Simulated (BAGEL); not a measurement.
**HNO2 (nitrous acid): HF/3-21G (density fitting with cc-pvqz-jkfit)**

What is the vertical singlet–triplet gap of HNO2 (nitrous acid) at HF/3-21G (density fitting with cc-pvqz-jkfit)? 

The results are computed with BAGEL 1.2.2.

### 1 The structure to begin with

HNO2: 4 atoms, total charge 0, spin state singlet. As SMILES, `O=NO`. The coordinates come from a PBE0-D4/def2-TZVP relaxation.

Bond lengths: O1–N2 1.162 Å, N2–O3 1.397 Å, O3–H4 0.967 Å. Angles: O1–N2–O3 111.2°, N2–O3–H4 102.9°.

### 2 A single-point energy at HF/3-21G (density fitting with cc-pvqz-jkfit)

Contents of input.json:

```json
{ "bagel": [

{
  "title": "molecule",
  "basis": "3-21g",
  "df_basis": "cc-pvqz-jkfit",
  "angstrom": true,
  "geometry": [
    { "atom": "O", "xyz": [    0.413650,    0.047230,    1.437260 ] },
    { "atom": "N", "xyz": [    0.320150,   -0.419400,    0.377370 ] },
    { "atom": "O", "xyz": [   -0.362650,    0.434660,   -0.492650 ] },
    { "atom": "H", "xyz": [   -0.371140,   -0.062490,   -1.321980 ] }
  ]
},
{
  "title": "hf"
},
{
  "title": "print",
  "file": "orbitals.molden",
  "orbitals": true
}

]}
```

On the command line:

```sh
BAGEL_NUM_THREADS=1 BAGEL input.json > input.out
```

Standard output:

```text
* using 1 threads per process

  ===============================================================
  ===============================================================

  *** Geometry ***

  { "atom" : "O", "xyz" : [      0.781685,      0.089252,      2.716028 ] },
  { "atom" : "N", "xyz" : [      0.604996,     -0.792551,      0.713126 ] },
  { "atom" : "O", "xyz" : [     -0.685309,      0.821388,     -0.930974 ] },
  { "atom" : "H", "xyz" : [     -0.701353,     -0.118089,     -2.498180 ] },

  Number of auxiliary basis functions:      369

  Since a DF basis is specified, we compute 2- and 3-index integrals:
    o Being stored without compression. Storage requirement is 0.002 GB

  Number of basis functions:       29
  Number of electrons      :       24

    * METHOD: MOLECULE                             0.08

  *** RHF ***

  === Nuclear Repulsion ===
    70.5538671060

      * DIIS with orbital gradients will be used.

  === RHF iteration (3-21g) ===
      0       -203.35159166          0.04268732           0.01
      1       -203.40530742          0.03383596           0.01
      2       -203.46120249          0.00318606           0.01
      3       -203.46302734          0.00206098           0.01
      4       -203.46369133          0.00076590           0.01
      5       -203.46391228          0.00027608           0.01
      6       -203.46393023          0.00009509           0.01
      7       -203.46393216          0.00003119           0.01
      8       -203.46393230          0.00000864           0.01
      9       -203.46393231          0.00000534           0.01
     10       -203.46393231          0.00000171           0.01
     11       -203.46393231          0.00000070           0.01
     12       -203.46393231          0.00000038           0.01
     13       -203.46393231          0.00000016           0.01
     14       -203.46393231          0.00000009           0.01
     15       -203.46393231          0.00000002           0.01
     16       -203.46393231          0.00000001           0.01
    * SCF iteration converged.

    * Permanent dipole moment:
           (    0.040730,     0.483076,     0.912736) a.u.

    * METHOD: HF                                   0.14

    * METHOD: PRINT                                0.00

  ===============================================================
```

Wall time 0.34 s (1 thread of Arm Neoverse V1, shared host).

### 3 The triplet, same level

Contents of input.json:

```json
{ "bagel" : [

{
  "title" : "molecule",
  "basis" : "3-21g",
  "df_basis" : "cc-pvqz-jkfit",
  "angstrom" : true,
  "geometry" : [
    { "atom" : "O", "xyz" : [       0.413650,       0.047230,       1.437260 ] },
    { "atom" : "N", "xyz" : [       0.320150,      -0.419400,       0.377370 ] },
    { "atom" : "O", "xyz" : [      -0.362650,       0.434660,      -0.492650 ] },
    { "atom" : "H", "xyz" : [      -0.371140,      -0.062490,      -1.321980 ] }
  ]
},

{
  "title" : "uhf",
  "nopen" : 2
},

{
  "title" : "print",
  "file" : "orbitals.molden",
  "orbitals" : true
}

]}
```

On the command line:

```sh
BAGEL_NUM_THREADS=1 BAGEL input.json > input.out
```

Standard output:

```text
* using 1 threads per process

  ===============================================================
  ===============================================================

  *** Geometry ***

  { "atom" : "O", "xyz" : [      0.781685,      0.089252,      2.716028 ] },
  { "atom" : "N", "xyz" : [      0.604996,     -0.792551,      0.713126 ] },
  { "atom" : "O", "xyz" : [     -0.685309,      0.821388,     -0.930974 ] },
  { "atom" : "H", "xyz" : [     -0.701353,     -0.118089,     -2.498180 ] },

  Number of auxiliary basis functions:      369

  Since a DF basis is specified, we compute 2- and 3-index integrals:
    o Being stored without compression. Storage requirement is 0.002 GB

  Number of basis functions:       29
  Number of electrons      :       24

    * METHOD: MOLECULE                             0.08

  *** Open-shell HF ***

  === Nuclear Repulsion ===
    70.5538671060

      * DIIS with orbital gradients will be used.

  === UHF iteration (3-21g) ===
      0       -203.32319092          0.06225255           0.01
      1       -203.37885828          0.04501199           0.01
      2       -203.39664737          0.03200072           0.01
      3       -203.41279914          0.00350343           0.01
      4       -203.41443378          0.00260872           0.01
      5       -203.41583780          0.00208932           0.01
      6       -203.41747979          0.00105981           0.01
      7       -203.41792622          0.00053748           0.01
      8       -203.41800863          0.00022795           0.01
      9       -203.41802172          0.00010534           0.01
     10       -203.41802338          0.00004400           0.01
     11       -203.41802368          0.00002453           0.01
     12       -203.41802380          0.00001179           0.01
     13       -203.41802384          0.00000581           0.01
     14       -203.41802386          0.00000312           0.01
     15       -203.41802386          0.00000171           0.01
     16       -203.41802387          0.00000096           0.01
     17       -203.41802387          0.00000068           0.01
     18       -203.41802387          0.00000049           0.01
     19       -203.41802387          0.00000025           0.01
     20       -203.41802387          0.00000009           0.01
     21       -203.41802387          0.00000006           0.01
     22       -203.41802387          0.00000003           0.01
     23       -203.41802387          0.00000002           0.01
     24       -203.41802387          0.00000002           0.01
     25       -203.41802387          0.00000001           0.01
    * SCF iteration converged.

    * S^2 (UHF) is 2.0336

    * Permanent dipole moment:
           (    0.092297,     0.350068,     0.868007) a.u.

    * METHOD: UHF                                  0.38

    * METHOD: PRINT                                0.00

  ===============================================================
```

Run time: 0.58 s. Hardware: 1 thread of Arm Neoverse V1, shared host.

### 4 Summary of results

Level: HF/3-21G (density fitting with cc-pvqz-jkfit).

| quantity | value |
| --- | --- |
| singlet: total energy | -203.46393 Eh |
| singlet: dipole moment | 2.63 D |
| singlet: HOMO energy | -12.01 eV |
| singlet: LUMO energy | 3.00 eV |
| singlet: HOMO–LUMO gap | 15.01 eV |
| triplet: total energy | -203.41802 Eh |
| triplet: dipole moment | 2.39 D |
| triplet: ⟨S²⟩ | 2.034 |
| vertical energy of the triplet above the singlet | 1.249 eV |

**Reading.** At this shape the triplet lies 1.25 eV (29 kcal/mol) above the singlet.
